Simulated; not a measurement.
The same path of C3H4F2O (10 atoms, charge 0, multiplicity 1) was run twice with different band settings. Lost on the way: C3–O4, C3–H9. Made: O4–H9.

Method: RKS revPBE-D4/6-31G.

Relaxed end points:

```xyz
10
Properties=species:S:1:pos:R:3
F -1.174 -1.489 1.186
C -0.243 -0.372 1.209
C 0.422 -0.296 -0.142
O 1.151 1.031 -0.412
C -0.031 0.651 -1.182
F 0.200 0.316 -2.535
H -0.803 0.551 1.429
H 0.492 -0.557 2.009
H 0.980 -1.178 -0.469
H -0.910 1.293 -1.092
```

```xyz
10
Properties=species:S:1:pos:R:3
F -0.718 -1.616 1.976
C -0.609 -0.407 1.180
C -0.256 -0.662 -0.216
O 1.574 0.249 -0.779
C 0.146 0.559 -0.960
F -0.253 0.544 -2.335
H -1.617 0.077 1.167
H 0.076 0.280 1.720
H 1.721 -0.666 -1.156
H 0.018 1.590 -0.595
```

Common settings: movable images 5; climbing image yes; optimiser quadratic models (default); start path through a guess of the saddle point; force threshold 0.05 eV/Å; iteration limit 60; end points relaxed.

| run | spring |
| --- | --- |
| 1 | 5.0 eV/Å² |
| 2 | 0.5 eV/Å² |

(1) What does each run give, and how far can it be trusted?

## Answers

(1) Run 1: converged after 30 iterations, highest image 2.801 eV above the first end. The profile has 2 maxima (images 1, 5) with wells between them (image 3): this band takes more than one step, which may be the mechanism or a detour left from its start path. Neighbouring images differ by up to 2.7 eV, so the band resolves the path poorly. A vibrational analysis at the climbing image gives one clearly imaginary mode, 1197i cm⁻¹: a first-order saddle point.
Run 2: converged after 22 iterations, highest image 2.801 eV above the first end. The profile has 2 maxima (images 1, 5) with wells between them (image 3): this band takes more than one step, which may be the mechanism or a detour left from its start path. Neighbouring images differ by up to 2.6 eV, so the band resolves the path poorly. Another band between the same ends (5 images) ends at a top of the same energy, where a vibrational analysis finds 1 clearly imaginary mode.
The orbitals stay closed-shell, which can raise the energy where a bond breaks towards radicals; this wasn't checked here. Limits of this set-up: no polarisation functions.

Wall times: revPBE-D4/6-31G relaxation (2 runs, 10 atoms), 26 to 60 s each; revPBE-D4/6-31G vibrational analysis, 1.9 min; revPBE-D4/6-31G path search (2 runs, 10 atoms), 5.2 to 6.7 min each. They ran on one thread of Arm Neoverse V1. Launch command: `dft run input.yaml --threads 1 --pin off --max-ram 2048MiB --backend cpu --events-out ev --progress --plain --runs-dir out`. Each time covers all that its run computed. The hosts were shared, and the program was a development build.
